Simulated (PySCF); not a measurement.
From one molecule to another.

First species: Maleonitrile, C4H2N2.
InChI=1S/C4H2N2/c5-3-1-2-4-6/h1-2H/b2-1-

Second species: C₈H₁₀O₂S.
InChI=1S/C8H10O2S/c1-2-11(9,10)8-6-4-3-5-7-8/h3-7H,2H2,1H3

Levels: PBE0/pcSseg-1 for dipole moment, HOMO energy, LUMO energy and HOMO–LUMO gap; GFN2-xTB for rotational constant A and rotational constant C. Geometries: GFN2-xTB. Each species is one conformer at its optimised geometry, gas phase, non-relativistic unless stated; the electronic structure was computed with PySCF and density fitting.

The conformers computed, where there is a choice (atom-mapped SMILES and torsion angles):
- `[CH3:1][CH2:2][S:3](=[O:4])(=[O:5])[c:6]1[cH:7][cH:8][cH:9][cH:10][cH:11]1`: C1–C2–S3–O4 65°, C2–S3–C6–C7 89°

```csv
property,column X,column Y
dipole moment,4.96 D,5.35 D
HOMO energy,-8.01 eV,-8.92 eV
LUMO energy,-1.23 eV,-3.12 eV
HOMO–LUMO gap,6.78 eV,5.80 eV
rotational constant A,2.179 GHz,7.543 GHz
rotational constant C,0.585 GHz,2.003 GHz
```

Which column belongs to which species?

Column X is the second species and column Y the first. The first has 8 atoms and 40 electrons, the second 21 and 90.

How does each property change from the first species to the second?

dipole moment -0.39 D; HOMO energy +0.91 eV; LUMO energy +1.89 eV; HOMO–LUMO gap +0.98 eV; rotational constant A -5.364 GHz; rotational constant C -1.418 GHz.

On the first: A dipole of 5.35 D is allowed in C2v, and pure rotational transitions are dipole-allowed. The dipole equals about 17.8 × 10⁻³⁰ C·m (1 D = 3.33564 × 10⁻³⁰ C·m).

On the second: The dipole equals about 16.5 × 10⁻³⁰ C·m (1 D = 3.33564 × 10⁻³⁰ C·m).

Of two timed runs behind this (PBE0/pcSseg-1 NMR shielding; inputs of 8 to 21 atoms), the shorter took 5.2 s of wall time and the longer 87 s, on one thread (processor not recorded).
